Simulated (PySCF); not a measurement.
Molecule: `C1=CC(N)=CO1`, C4H5NO.

Molfile (atoms numbered from 1):
```
C4H5NO
     RDKit          3D

 11 11  0  0  0  0  0  0  0  0999 V2000
    1.7822    0.0211    0.2585 N   0  0  0  0  0  0  0  0  0  0  0  0
    0.4045    0.0066    0.0879 C   0  0  0  0  0  0  0  0  0  0  0  0
   -0.3943    1.1092   -0.3687 C   0  0  0  0  0  0  0  0  0  0  0  0
   -1.6880    0.6820   -0.3164 C   0  0  0  0  0  0  0  0  0  0  0  0
   -1.7562   -0.5777    0.1311 O   0  0  0  0  0  0  0  0  0  0  0  0
   -0.4858   -0.9956    0.3753 C   0  0  0  0  0  0  0  0  0  0  0  0
    2.2026   -0.8988    0.3135 H   0  0  0  0  0  0  0  0  0  0  0  0
    2.2693    0.5930   -0.4214 H   0  0  0  0  0  0  0  0  0  0  0  0
   -0.0414    2.0891   -0.6827 H   0  0  0  0  0  0  0  0  0  0  0  0
   -2.6319    1.1620   -0.5622 H   0  0  0  0  0  0  0  0  0  0  0  0
   -0.3700   -2.0059    0.7556 H   0  0  0  0  0  0  0  0  0  0  0  0
  1  2  1  0
  2  3  1  0
  3  4  2  0
  4  5  1  0
  5  6  1  0
  6  2  2  0
  1  7  1  0
  1  8  1  0
  3  9  1  0
  4 10  1  0
  6 11  1  0
M  END
```

Spin–spin couplings on one PBE0-D3(BJ)/def2-SVP geometry, PySCF 2.14, gas phase, non-relativistic, equivalent pairs averaged (spin–dipole term only in couplings to heteroatoms); isotopes ¹³C, ¹H, ¹⁵N; basis pcJ-1.

Problem. How do the couplings (Hz) change with the functional? Times are CPU seconds on shared hosts with different chips, so compare them loosely.

Solution. 
```tsv
functional	functions	¹J(C4,H10)	¹J(C6,H11)	¹J(C3,H9)	¹J(C2,C6)	¹J(N1,H7)	¹J(C3,C4)	¹J(C2,C3)	core-s
LDA	212	165.9	165.5	142.2	68.0	-63.9	58.9	44.5	17
PBE	212	193.8	193.6	166.5	79.5	-71.1	70.3	54.9	24
KT2	212	210.5	210.9	179.2	67.9	-75.4	59.5	46.1	23
B3LYP	212	210.0	210.4	180.9	87.4	-77.6	78.1	61.5	27
PBE0	212	199.9	199.9	171.8	84.8	-73.9	75.3	59.6	25
B97-2	212	192.0	192.2	164.6	83.1	-71.5	74.4	58.5	23
BHandHLYP	212	224.9	225.7	193.6	99.2	-83.3	89.2	71.6	29
CAM-B3LYP	212	207.6	207.7	178.3	86.4	-77.2	76.9	60.8	37
``` Left out for a near triplet instability: HF/pcJ-1.
